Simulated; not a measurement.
CH5N, triplet, at the geometry of the source list (a higher spin typed on purpose: for a closed-shell molecule this is an excited state); B3LYP/def2-SV(P).

Here is a job for the program.
Input:
```yaml
crystal:
  periodic: [false, false, false]
  atoms:
    - {symbol: C, position_ang: [-0.56500000, 0.09650000, -0.01810000]}
    - {symbol: N, position_ang: [0.84900000, -0.09110000, -0.30040000]}
    - {symbol: H, position_ang: [-1.13450000, -0.61880000, -0.61070000]}
    - {symbol: H, position_ang: [-0.84960000, 1.10190000, -0.32720000]}
    - {symbol: H, position_ang: [-0.83900000, -0.03220000, 1.03900000]}
    - {symbol: H, position_ang: [1.13770000, -1.02450000, -0.02250000]}
    - {symbol: H, position_ang: [1.40140000, 0.56820000, 0.23990000]}
basis:
  gaussian:
    orbitals: def2-SV_P_.json
hamiltonian:
  xc: b3lyp
magnetization: {spin_polarized: true, initial_magnetization: 2}
```
The basis file holds def2-SV(P) in the JSON format of the Basis Set Exchange.

Problem. What does the program print? Leave out banner, timings and long lists.

Solution. 
```
Functional definition: B3LYP
448 factors; integrals over basis functions are off by at most 9.4e-4 eV
mean field evaluation 1: about -2595.4157 eV, gradient 2.8e1 eV
mean field evaluation 2: about -2594.4479 eV, gradient 3.2e1 eV
mean field evaluation 4: about -2599.4146 eV, gradient 5.2e-1 eV
mean field evaluation 8: about -2599.6240 eV, gradient 5.6e-2 eV
mean field evaluation 16: about -2599.6241 eV, gradient 4.9e-5 eV
mean field -2599.62406467 eV, -95.5344222883 hartree, gradient 5.0e-5 eV, S^2 2.003024; 0 other end points of the search recorded, 0 dependent functions left out
reference -2599.62425747 eV, -95.5344293735 hartree; 10, 8 occupied and 28, 30 virtual orbitals, 448 factors
Total energy: -2599.62425747 eV, -95.5344293735 hartree
```
